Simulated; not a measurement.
Input file:

```yaml
crystal:
  periodic: [false, false, false]
  atoms:
    - {symbol: Si, position_ang: [0.000000, 0.000000, 0.000000]}
    - {symbol: Al, position_ang: [0.000000, 0.000000, 3.288000]}
basis:
  gaussian: {orbitals: cc-pVDZ}
magnetization: {spin_polarized: false, initial_magnetization: 3}
correlation: {method: bccd_t, electrons: outside_noble_gas}
```

```sh
$ dft run in.yaml --threads 1 --pin off --events-out ev --progress --plain --max-ram 2393MiB
```

Output:

```
367 factors; integrals over basis functions are off by at most 8.3e-4 eV
mean field evaluation 1: about -14441.8997 eV, gradient 5.2e0 eV
mean field evaluation 2: about -14441.9193 eV, gradient 5.3e0 eV
mean field evaluation 4: about -14442.3748 eV, gradient 1.9e0 eV
mean field evaluation 8: about -14442.4512 eV, gradient 2.6e-1 eV
mean field evaluation 16: about -14442.4570 eV, gradient 2.2e-6 eV
mean field evaluation 32: about -14441.4649 eV, gradient 5.9e-4 eV
mean field evaluation 64: about -14441.3563 eV, gradient 1.4e-6 eV
mean field evaluation 96: about -14442.4284 eV, gradient 8.4e-1 eV
mean field evaluation 128: about -14442.4562 eV, gradient 1.6e-1 eV
mean field evaluation 160: about -14438.5211 eV, gradient 4.8e0 eV
...
cycle   3  -3.40947472 eV  change    4.1e-3 eV  update   4.5e-3
cycle   4  -3.40825991 eV  change    1.2e-3 eV  update   2.6e-3
cycle   5  -3.40835519 eV  change   -9.5e-5 eV  update   1.8e-3
cycle   6  -3.40791690 eV  change    4.4e-4 eV  update   1.1e-3
cycle   7  -3.40758700 eV  change    3.3e-4 eV  update   4.2e-4
cycle   8  -3.40747898 eV  change    1.1e-4 eV  update   1.3e-4
cycle   9  -3.40743888 eV  change    4.0e-5 eV  update   6.1e-5
cycle  10  -3.40743000 eV  change    8.9e-6 eV  update   2.6e-5
cycle  11  -3.40743449 eV  change   -4.5e-6 eV  update   1.2e-5
cycle  12  -3.40743782 eV  change   -3.3e-6 eV  update   5.1e-6
perturbative correction -0.15343941 eV, -0.0056387942 hartree
Total energy: -14446.01789232 eV, -530.8813656802 hartree
```

For the same geometry and basis full CI lies 88.6 meV lower.

Ran on 1 thread of Arm Neoverse V1, shared host: 3.3 s wall, 0.19 GiB peak host memory.
